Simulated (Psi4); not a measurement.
C₂H₅O₂, charge +2, quartet, at the geometry of the source list (a state made from the parent by changing its charge; the spin is typed, not shown lowest).

The Psi4 input:
```
memory 2 GB

molecule {
2 4
C    -0.07943100    0.61048000   -0.06917100
O     0.08695300    1.81600400   -0.06917100
O    -1.31588000    0.04088400   -0.06917100
H    -1.94707700    0.78950200   -0.06917100
C     0.99434500   -0.43682800   -0.06917100
H     1.96875800    0.04778500   -0.06917100
H     0.88923000   -1.07243300    0.81257600
H     0.88923000   -1.07243300   -0.95091800
H    -1.48613000   -0.72296300    0.55336600
}

set {
  basis 6-31g*
  reference uks
}

energy('r2scan')
print_variables()
```

**Question.** What does this run give for the number of basis functions, <S^2>, total energy, nuclear repulsion energy?

**Answer.** 
The number of basis functions is 70 and the <S^2> is 3.760. The total energy is -228.3454 Eh and the nuclear repulsion energy is 129.9723 Eh.

These values belong to the state on which the SCF converged, which isn't shown to be the lowest.
